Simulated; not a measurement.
Input for the program: R-PBE0/def2-TZVPPD on CHN (SMILES C#N) with ghost functions, monomers drawn apart or pushed together. Files ending in .json are basis or fitting sets from the Basis Set Exchange.

Input:
```yaml
crystal:
  periodic: [false, false, false]
  atoms:
    - {symbol: C, position_ang: [0.27653215, 0.30107144, 4.06134695]}
    - {symbol: N, position_ang: [0.35614412, 0.37692822, 5.20271122]}
    - {symbol: H, position_ang: [0.20177996, 0.22972303, 2.99447018]}
basis:
  gaussian:
    orbitals: def2-TZVPPD.json
    ghost_atoms:
      - {symbol: C, position_ang: [0.65587892, 0.01106795, -0.00144994]}
      - {symbol: C, position_ang: [-0.66698897, 0.04372339, 0.08925288]}
      - {symbol: H, position_ang: [1.20531864, -0.92255132, 0.01977273]}
      - {symbol: H, position_ang: [1.24178992, 0.91583373, -0.11153000]}
      - {symbol: H, position_ang: [-1.21719402, 0.97657139, 0.05709584]}
      - {symbol: H, position_ang: [-1.25371187, -0.86180458, 0.18833972]}
hamiltonian:
  xc: {name: PBE0}
scf: {lower_state_search: off}
```

Program output:

```
WARN dft: RAYON_NUM_THREADS=2 ignored (pool sized by the plan → 2); use --threads N
Functional definition: PBE0
these checks for a lower state are left out or cut short: stability, starts, cluster_reference, orbital_swaps, neighbouring_geometries, increment
integrals: 0.10 GiB planned
932 factors; their error is unknown
mean field: 1.01 GiB planned
mean field evaluation 1: about -2536.8022 eV, gradient 4.0e1 eV
mean field evaluation 2: about -2531.1273 eV, gradient 6.3e1 eV
mean field evaluation 4: about -2540.0638 eV, gradient 1.6e0 eV
mean field evaluation 8: about -2540.0691 eV, gradient 4.4e-2 eV
mean field evaluation 16: about -2540.0747 eV, gradient 3.2e-6 eV
mean field -2540.07467462 eV, -93.3460225677 hartree, gradient 3.2e-6 eV, S^2 0.000000; 0 other end points of the search recorded, 0 dependent functions left out
reference -2540.07469679 eV, -93.3460233827 hartree; 7, 7 occupied and 226, 226 virtual orbitals, 932 factors
Total energy: -2540.07469679 eV, -93.3460233827 hartree
Checks for a lower state left out: stability, starts, cluster_reference, orbital_swaps, neighbouring_geometries, increment
```

The run converged.

Cost: about 1.3 core-seconds (a rough figure).
